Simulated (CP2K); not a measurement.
# CH3FOS (SMILES O=[SH]CF): GFN2-xTB, part 2 of 2

CP2K 2026.2. The steps go on from the part before.

### 3 The distorted shape

gas.inp

```
&GLOBAL
  PROJECT gas
  RUN_TYPE ENERGY_FORCE
  PRINT_LEVEL MEDIUM
&END
&FORCE_EVAL
  METHOD QS
  &DFT
    CHARGE 0
    MULTIPLICITY 1
    &QS
      METHOD XTB
      EPS_DEFAULT 1.0E-10
      &XTB
        GFN_TYPE TBLITE
        &TBLITE
          METHOD GFN2
        &END
        CHECK_ATOMIC_CHARGES F
      &END
    &END
    &POISSON
      PERIODIC NONE
      POISSON_SOLVER ANALYTIC
    &END
    # self-consistent field
    &SCF
      SCF_GUESS ATOMIC
      EPS_SCF 1.0E-06
      MAX_SCF 150
      ADDED_MOS 4
      &DIAGONALIZATION
        ALGORITHM STANDARD
      &END
      &MIXING
        METHOD DIRECT_P_MIXING
        ALPHA 0.4
      &END
    &END
    &PRINT
      &MOMENTS
        PERIODIC F
        REFERENCE COM
        MAX_MOMENT 1
      &END
      &MO ON
        ENERGIES T
        OCCUPATION_NUMBERS T
        NDIGITS 6
        &EACH
          QS_SCF 0
        &END
        ADD_LAST NUMERIC
      &END
      &HIRSHFELD OFF
      &END
    &END
  &END
  &SUBSYS
    # vacuum box
    &CELL
      ABC [angstrom] 11.4 10.8 11.3
      PERIODIC NONE
    &END
    &COORD
      O      3.976753     3.977180     3.983070
      S      5.054898     5.696390     6.060920
      C      6.834438     5.143620     6.354500
      F      6.839618     4.184260     7.316931
      H      5.576768     6.822820     5.361070
      H      7.232118     4.711860     5.433701
      H      7.423248     5.988380     6.717170
    &END
  &END
  # extra output
  &PRINT
    &FORCES ON
    &END
  &END
&END
```

Run with:

```
$ OMP_NUM_THREADS=1 cp2k.psmp gas.inp > gas.out
```

Output:

```text
CP2K| version string:                                       CP2K version 2026.2
 CP2K| Input file name                                                   gas.inp

 GLOBAL| Basis set file name                                           BASIS_SET
 GLOBAL| Potential file name                                           POTENTIAL
 GLOBAL| Coordinate file name                                      __STD_INPUT__
 GLOBAL| Method name                                                        CP2K
 GLOBAL| Project name                                                        gas
 GLOBAL| Run type                                                   ENERGY_FORCE
 GLOBAL| FFT library                                                       FFTW3
 GLOBAL| Diagonalization library                                       ScaLAPACK
 GLOBAL| Global print level                                               MEDIUM
 GLOBAL| Total number of message passing processes                             1
 GLOBAL| Number of threads for this process                                    1
 GLOBAL| CPU model name           Intel(R) Xeon(R) Platinum 8259CL CPU @ 2.50GHz

 CELL| Volume [angstrom^3]:                                          1391.256000
 CELL| Vector a [angstrom]:      11.400     0.000     0.000   |a| =    11.400000
 CELL| Vector b [angstrom]:       0.000    10.800     0.000   |b| =    10.800000
 CELL| Vector c [angstrom]:       0.000     0.000    11.300   |c| =    11.300000
 CELL| Angle (b,c), alpha [degree]:                                    90.000000
 CELL| Angle (a,c), beta  [degree]:                                    90.000000
 CELL| Angle (a,b), gamma [degree]:                                    90.000000
 CELL| Numerically orthorhombic:                                             YES
 CELL| Periodicity                                                          NONE

 GENERATE|  Preliminary Number of Bonds generated:                             0
 GENERATE|  Achieved consistency in connectivity generation.

                  #####   #####        #     #   #     #       #
                 #     # #     #      #    ##### #     #   # #####  ####
                 #     # #           #       #   ###   #       #   #    #
                 #     #  #####     #        #   #  #  #   #   #   ######
                 #   # #       #   #         #   #   # #   #   #   #
                 #    #  #     #  #          #   #  #  # # #   #    #   #
                  #### #  #####  #           #   ###   ##  #   #     ###

                                   GFN2-xTB
                                 Version 0.0

 xTB| Parameter file                                             xTB1_parameters
 xTB| Basis expansion STO-NG                                                   6
 xTB| Basis expansion STO-NG for Hydrogen                                      4
 xTB| Repulsive pair potential accuracy                               0.1000E-09
 xTB| Repulsive enhancement factor                                      0.000000
 xTB| Halogen interaction potential                                            T
 xTB| Halogen interaction potential cutoff radius                         20.000
 xTB| Nonbonded interactions                                                   F
 xTB| vdW potential type:                                              DFTD3(BJ)
 xTB| D3 Dispersion: Parameter                                         dftd3.dat
 xTB| Huckel constants ks kp kd                        1.850     2.250     2.000
 xTB| Huckel constants ksp k2sh                                  2.080     2.850
 xTB| Mataga-Nishimoto exponent                                            2.000
 xTB| Repulsion potential exponent                                         1.500
 xTB| Coordination number scaling kcn(s) kcn(p) kc     0.006    -0.003    -0.005
 xTB| Electronegativity scaling                                           -0.007
 xTB| Halogen potential scaling kxr kx2                          1.300     0.440
 xTB| SCC mixer:                                                       AUTO
 xTB| tblite accuracy:                                                 1.000E+00
 xTB| tblite SCC mixer damping:                                            0.400
 xTB| tblite SCC mixer iterations:                                           250
 xTB| tblite SCC mixer memory:                                               250
 xTB| tblite SCC mixer solver:                                         GVD
 xTB| tblite SCC mixer omega0:                                         1.000E-02
 xTB| tblite SCC mixer min weight:                                     1.000E+00
 xTB| tblite SCC mixer max weight:                                     1.000E+05
 xTB| tblite SCC mixer weight factor:                                  1.000E-02

 ATOMIC KIND INFORMATION

  1. Atomic kind: O                                     Number of atoms:       1

     Orbital Basis Set                                                 O _STO-4G

       Number of orbital shell sets:                                           2
       Number of orbital shells:                                               2
       Number of primitive Cartesian functions:                                8
       Number of Cartesian basis functions:                                    4
       Number of spherical basis functions:                                    4
       Norm type:                                                              3

     AE Potential information for                                         Oxygen
       Gaussian exponent of the core charge distribution:               3.753049
       Electronic configuration (s p d ...):                       2   4   0   0

[... 133 lines left out ...]
  Step     Update method      Time    Convergence         Total energy    Change
[... 37 lines left out ...]
  *** SCF run converged in    35 steps ***

  Core Hamiltonian energy:                                    -15.53381705586643
  Repulsive potential energy:                                   0.05102661337491
  Electrostatic energy:                                         0.04306497540333
  Self-consistent dispersion energy:                           -0.00268300126310
  Non-self consistent dispersion energy:                        0.00000142600828
  Correction for halogen bonding:                               0.00000000000000
  Electronic entropic energy:                                  -0.00001708774792
  Fermi energy:                                                -0.41916622633350

  Total energy:                                               -15.44242413009095
  Total energy (extrapolated to T->0):                        -15.44241558621699

 MULLIKEN POPULATION ANALYSIS

  # Atom   Element   Kind        Atomic population                    Net charge
       1     O          1                 6.379910                     -0.379910
       2     S          2                 5.905375                      0.094625
       3     C          3                 3.886512                      0.113488
       4     F          4                 7.199523                     -0.199523
       5     H          5                 0.836290                      0.163710
       6     H          5                 0.889956                      0.110044
       7     H          5                 0.902433                      0.097567
 # Total charge                          26.000000                      0.000000

 TB_DIPOLE| Dipole type                                             non-periodic
 TB_DIPOLE| Ref. Point [Bohr]      10.54533670       9.32745295      11.30312008
 TB_DIPOLE| Moment [a.u.]           1.53362407       1.88343917       0.85518583
 TB_DIPOLE| Moment [Debye]          3.89808321       4.78722440       2.17366536
 TB_DIPOLE| Derivative [a.u.]       0.00000000       0.00000000       0.00000000

 MO| EIGENVALUES AND OCCUPATION NUMBERS
 MO|
 MO|  Index      Eigenvalue [a.u.]        Eigenvalue [eV]             Occupation
 MO|      1              -0.861885             -23.453074               2.000000
 MO|      2              -0.780358             -21.234613               2.000000
 MO|      3              -0.670025             -18.232307               2.000000
[... 20 lines of this table left out ...]
 MO|     24               0.319491               8.693802               0.000000
 MO| Sum:                                                              26.000000
 MO| E(Fermi):           -0.419166 a.u.        -11.406093 eV

 ENERGY| Total FORCE_EVAL ( QS ) energy [hartree]            -15.442424130090947

 FORCES| Atomic forces [hartree/bohr]
 FORCES|   Atom     x               y               z               |f|
 FORCES|      1  1.10957749E-02  1.57253071E-02  1.74799250E-02   2.59990246E-02
 FORCES|      2  1.80818029E-02  5.93196287E-03 -2.62113964E-02   3.23910031E-02
 FORCES|      3 -1.17589495E-02 -8.78163757E-03  6.10056965E-03   1.58936152E-02
[... 4 lines of this table left out ...]
 FORCES| Sum     7.37257477E-17  1.93530088E-16  1.46177558E-16
 FORCES| Total atomic force                                       2.53490156E-16

 MEMORY| Estimated peak process memory [MiB]                                 188

 -------------------------------------------------------------------------------
 ----                             MULTIGRID INFO                            ----
 -------------------------------------------------------------------------------
 total grid count     :          1482              cutoff [a.u.]            1.00

 -------------------------------------------------------------------------------
 -                                                                             -
 -                                T I M I N G                                  -
 -                                                                             -
 -------------------------------------------------------------------------------
 SUBROUTINE                       CALLS  ASD         SELF TIME        TOTAL TIME
                                MAXIMUM       AVERAGE  MAXIMUM  AVERAGE  MAXIMUM
 CP2K                                 1  1.0    0.009    0.009    0.197    0.197
 qs_forces                            1  2.0    0.000    0.000    0.175    0.175
 qs_energies                          1  3.0    0.000    0.000    0.172    0.172
 scf_env_do_scf                       1  4.0    0.000    0.000    0.162    0.162
 scf_env_do_scf_inner_loop           35  5.0    0.014    0.014    0.162    0.162
 qs_scf_new_mos                      35  6.0    0.001    0.001    0.120    0.120
 cp_dbcsr_plus_fm_fm_t               37  7.9    0.001    0.001    0.062    0.062
 calculate_dm_sparse                 36  7.0    0.000    0.000    0.061    0.061
 dbcsr_multiply_generic              37  8.9    0.002    0.002    0.046    0.046
 copy_dbcsr_to_fm                    71  7.5    0.001    0.001    0.031    0.031
 dbcsr_complete_redistribute        145  9.2    0.010    0.010    0.027    0.027
 make_m2s                            74  9.9    0.002    0.002    0.026    0.026
 qs_diis_b_step                      34  7.0    0.001    0.001    0.022    0.022
 eigensolver                         36  7.0    0.002    0.002    0.020    0.020
 qs_ks_update_qs_env                 35  6.0    0.000    0.000    0.020    0.020
 -------------------------------------------------------------------------------

 -------------------------------------------------------------------------------
```

Run time: 1.4 s. Hardware: 1 thread of Intel Xeon Platinum 8259CL at 2.50GHz (Skylake/Cascade Lake), shared host; peak memory 0.19 GiB.

### 4 What came out

The summary covers parts 1 to 2.

At GFN2-xTB:

| quantity | value |
| --- | --- |
| first shape: total energy | -15.66355 Eh |
| first shape: dipole moment (from atomic charges alone) | 3.69 D |
| first shape: HOMO energy | -11.37 eV |
| first shape: LUMO energy | -6.54 eV |
| first shape: HOMO–LUMO gap | 4.84 eV |
| first shape: largest force on an atom | 0.011 eV/Å |
| distorted shape: total energy | -15.44242 Eh |
| distorted shape: dipole moment (from atomic charges alone) | 6.55 D |
| distorted shape: HOMO energy | -11.62 eV |
| distorted shape: LUMO energy | -11.21 eV |
| distorted shape: HOMO–LUMO gap | 0.41 eV |
| distorted shape: largest force on an atom | 1.666 eV/Å |
| energy change with the O1–S2 bond stretched from 1.452 to 2.904 Å | 6.017 eV |

One bond (distorted shape) is far stretched, which a spin-restricted single reference describes badly. With the O1–S2 bond stretched from 1.452 to 2.904 Å the energy rises by 6.02 eV (581 kJ/mol). A restricted reference can't describe the breaking bond well at this length. The dipole (first shape) comes from point charges on the atoms alone, without atomic dipoles, so it is partial. The dipole (distorted shape) comes from point charges on the atoms alone, without atomic dipoles, so it is partial.
